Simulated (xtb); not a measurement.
xtb input:

```bash
xtb mol.xyz --gfn 2 --sp --chrg 0 --uhf 0
```
mol.xyz:
```
9

C      1.17178753    -0.40786818     0.00814112
C      0.00377973     0.55379578    -0.00922938
O     -1.19926796    -0.21360277     0.00218953
H     -1.95146033     0.38657997    -0.00867812
H      0.04636729     1.21437980     0.86589957
H      0.04839412     1.18483951    -0.90579449
H      2.11638052     0.13933088     0.00009803
H      1.13951779    -1.03119502     0.90289190
H      1.14154074    -1.06067865    -0.86540354
```

### Question
What final total energy does it print?

### Answer
-11.39163 Eh (GFN2-xTB).
